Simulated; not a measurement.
Complex: H2O (SMILES O) (first 3 atoms) with CH5N (SMILES CN); geometry from B3LYP-D3(BJ)/def2-TZVP, rigid monomers moved along the line of their centres of mass till H2···N5 is 2.67 Å.
(charge 0, multiplicity 1):
```xyz
10

O      0.03630     0.48707     0.46076
H     -0.30128     0.52749     1.38020
H     -0.52080    -0.15249     0.00807
C      0.32310    -0.46418     4.58397
N     -0.61172     0.52297     4.03244
H      1.30678    -0.30433     4.14307
H     -0.00373    -1.46386     4.29666
H      0.41996    -0.43371     5.67509
H     -0.33182     1.46430     4.28281
H     -1.54618     0.38432     4.39819
```

Interaction energies are E(AB) − E(A) − E(B) at the monomers' geometry in the complex; basis-set methods are counterpoise corrected.

Cores are frozen in the correlated methods. CBS(a, b) extrapolates the correlation energy as X⁻³ and adds the Hartree–Fock energy of set b.

Codes used: unnamed code (Gaussian orbitals). Values without a source in brackets are computed.

Q: Give the interaction energy at the level r2SCAN/def2-TZVPPD.

A: -4.2 kcal/mol

The program is a code for electronic structure.
